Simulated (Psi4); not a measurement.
# r2SCAN/def2-TZVPP run of BHF2 (SMILES FBF)

What is the vertical singlet–triplet gap of BHF2 at r2SCAN/def2-TZVPP? 

The calculation is run with Psi4 1.11.

2 further runs of the same task are left out: 2 set aside as unsound or not needed.

## 1. The molecule

BHF2: 4 atoms, total charge 0, spin state singlet. SMILES: `FBF`. The shape is that of a PBE0-D4/def2-TZVP optimisation.

Bond lengths: F1–B2 1.313 Å, B2–F3 1.313 Å, B2–H4 1.191 Å. Angles: F1–B2–F3 118.1°, F1–B2–H4 121.0°, F3–B2–H4 121.0°.

## 2. Energy and forces at r2SCAN/def2-TZVPP

input.dat

```
memory 1600 MB

molecule {
  0 1
  F      2.18131087     0.86341587    -0.68389188
  B     -0.00359048    -0.05858151     0.04762110
  F     -2.07000600     0.99909820    -0.82940080
  H     -0.10771439    -1.80393256     1.46567158
  units au
  symmetry c1
  no_reorient
  no_com
}

set {
  puream               true
  e_convergence        1e-09
  d_convergence        1e-08
  scf_type             pk
  dft_radial_points    99
  dft_spherical_points 590
}

e, wfn = gradient('r2scan/def2-TZVPP', return_wfn=True)
oeprop(wfn, 'QUADRUPOLE', 'LOWDIN_CHARGES', 'WIBERG_LOWDIN_INDICES', title='R2SCAN')
```

Command:

```
$ psi4 -n 1 input.dat output.dat
```

output.dat:

```text
[...]
  Running in c1 symmetry.
[...]
  Nuclear repulsion =   61.888554693034997
[...]
  Multiplicity = 1
[...]
  Nalpha       = 12
  Nbeta        = 12
[...]
    Number of basis functions: 107
[...]
   @RKS iter   1:  -225.17057334025637   -4.56566e-01   4.74290e-03 ADIIS/DIIS
[...]
   @RKS iter  10:  -225.24925282296476   -9.57812e-12   2.79181e-09 DIIS
[...]
    Orbital Energies [Eh]
    ---------------------
    Doubly Occupied:
       1A    -24.513356     2A    -24.513319     3A     -6.736239
       4A     -1.209926     5A     -1.182069     6A     -0.551119
       7A     -0.502612     8A     -0.480527     9A     -0.461383
      10A     -0.410327    11A     -0.390921    12A     -0.350423
[...]
  @RKS Final Energy:  -225.24925282296476
   => Energetics <=
    Nuclear Repulsion Energy =             61.8885546930349975
    One-Electron Energy =                -435.2770120849648947
    Two-Electron Energy =                 173.4794946715129527
    DFT Exchange-Correlation Energy =     -25.3402901025478435
    Empirical Dispersion Energy =           0.0000000000000000
    VV10 Nonlocal Energy =                  0.0000000000000000
    Total Energy =                       -225.2492528229647633
[...]
  -Total Gradient:
     Atom            X                  Y                   Z
    ------   -----------------  -----------------  -----------------
       1       -0.002972612628    -0.001342573716     0.001065468134
       2        0.000134778531     0.003559260469    -0.002887985858
       3        0.002872696085    -0.001560064326     0.001290685324
       4       -0.000033312191    -0.000628376957     0.000508910204
[...]
 Multipole Moments:
 ------------------------------------------------------------------------------------
     Multipole            Electronic (a.u.)      Nuclear  (a.u.)        Total (a.u.)
 ------------------------------------------------------------------------------------
 L = 1.  Multiply by 2.5417464519 to convert [e a0] to [Debye]
 Dipole X            :         -0.8913242            0.8760770           -0.0152472
 Dipole Y            :        -14.9173420           14.6657865           -0.2515555
 Dipole Z            :         12.1202643          -11.9158570            0.2044072
 Magnitude           :                                                    0.3244918
 L = 2.  Multiply by 1.3450342976 to convert [e a0^2] to [Debye ang]
 Quadrupole XX       :        -94.9249091           81.3990444          -13.5258647
 Quadrupole XY       :          1.4985211           -1.4674864            0.0310346
[...]
```

Run time: 18 s. Hardware: 1 thread of AMD EPYC 9R45 (Zen 5), shared host; peak memory 0.6 GiB.

## 3. The triplet: the energy at U-r2SCAN/def2-TZVPP

bf2h.xyz

```xyz
4
BF2H
F      1.154300     0.456900    -0.361900
B     -0.001900    -0.031000     0.025200
F     -1.095400     0.528700    -0.438900
H     -0.057000    -0.954600     0.775600
```

bf2h.py

```python
import psi4

psi4.set_memory(1600000000)
psi4.set_num_threads(1)
psi4.set_output_file('psi4.out', False)

with open('bf2h.xyz') as f:
    atoms = ''.join(f.readlines()[2:])
m = psi4.geometry('0 3\n' + atoms + 'symmetry c1\nno_reorient\nno_com')

options = {'reference': 'uks', 'puream': True, 'e_convergence': 1e-09, 'd_convergence': 1e-08, 'scf_type': 'pk', 'dft_radial_points': 99, 'dft_spherical_points': 590, 'maxiter': 200}
psi4.set_options(options)

result, w = psi4.energy("r2scan/def2-TZVPP", molecule=m, return_wfn=True)
psi4.oeprop(w, "QUADRUPOLE", "MAYER_INDICES", "LOWDIN_CHARGES")
print(f'total energy {result:.8f} hartree = {result * 27.211386:.5f} eV')
```

Command:

```
$ python bf2h.py
```

psi4.out:

```text
[...]
  Running in c1 symmetry.
[...]
  Nuclear repulsion =   61.888554759542060
[...]
  Multiplicity = 3
[...]
  Nalpha       = 13
  Nbeta        = 11
[...]
    Number of basis functions: 107
[...]
   @UKS iter   1:  -224.90234493178491   -1.88338e-01   4.02201e-03 ADIIS/DIIS
[...]
   @UKS iter  13:  -224.97508850473758   -1.36424e-12   1.96302e-09 DIIS
[...]
   @S^2 Observed:                2.005255131E+00
[...]
    Orbital Energies [Eh]
    ---------------------
    Alpha Occupied:
       1A    -24.534518     2A    -24.534509     3A     -6.709786
       4A     -1.225710     5A     -1.199697     6A     -0.588739
       7A     -0.527834     8A     -0.520836     9A     -0.475325
      10A     -0.427674    11A     -0.422069    12A     -0.415253
      13A     -0.096366
    Alpha Virtual:
      14A      0.022717    15A      0.063964    16A      0.067443
      17A      0.121022    18A      0.146432    19A      0.274482
      20A      0.289885    21A      0.371042    22A      0.412435
      23A      0.448197    24A      0.452059    25A      0.499224
[...]
  @UKS Final Energy:  -224.97508850473758
   => Energetics <=
    Nuclear Repulsion Energy =             61.8885547595420604
    One-Electron Energy =                -434.8151034316851451
    Two-Electron Energy =                 173.2352943660205824
    DFT Exchange-Correlation Energy =     -25.2838341986150610
    Empirical Dispersion Energy =           0.0000000000000000
    VV10 Nonlocal Energy =                  0.0000000000000000
    Total Energy =                       -224.9750885047375846
[...]
 Multipole Moments:
 ------------------------------------------------------------------------------------
     Multipole            Electronic (a.u.)      Nuclear  (a.u.)        Total (a.u.)
 ------------------------------------------------------------------------------------
 L = 1.  Multiply by 2.5417464519 to convert [e a0] to [Debye]
 Dipole X            :         -0.9035656            0.8760770           -0.0274886
 Dipole Y            :        -15.1250924           14.6657865           -0.4593059
 Dipole Z            :         12.2889822          -11.9158571            0.3731251
 Magnitude           :                                                    0.5924018
 L = 2.  Multiply by 1.3450342976 to convert [e a0^2] to [Debye ang]
 Quadrupole XX       :        -94.6117477           81.3990442          -13.2127036
 Quadrupole XY       :          1.5719963           -1.4674866            0.1045097
[...]
```

The script printed:

```text
total energy -224.97508850 hartree = -6121.88397 eV
```

Run time: 31 s. Hardware: 1 thread of AMD EPYC 9R45 (Zen 5), shared host; peak memory 0.6 GiB.

## 4. Results

Level: r2SCAN/def2-TZVPP.

```
                                        quantity          value
                           singlet: total energy  -225.24925 Eh
                          singlet: dipole moment         0.82 D
                            singlet: HOMO energy       -9.54 eV
                            singlet: LUMO energy       -0.90 eV
                          singlet: HOMO–LUMO gap        8.63 eV
               singlet: largest force on an atom     0.236 eV/Å
                           triplet: total energy  -224.97509 Eh
                          triplet: dipole moment         1.51 D
     triplet: HOMO energy (highest over α and β)       -2.62 eV
                                   triplet: ⟨S²⟩          2.005
vertical energy of the triplet above the singlet       7.460 eV
```

In words: At this shape the triplet lies 7.46 eV (172 kcal/mol) above the singlet.
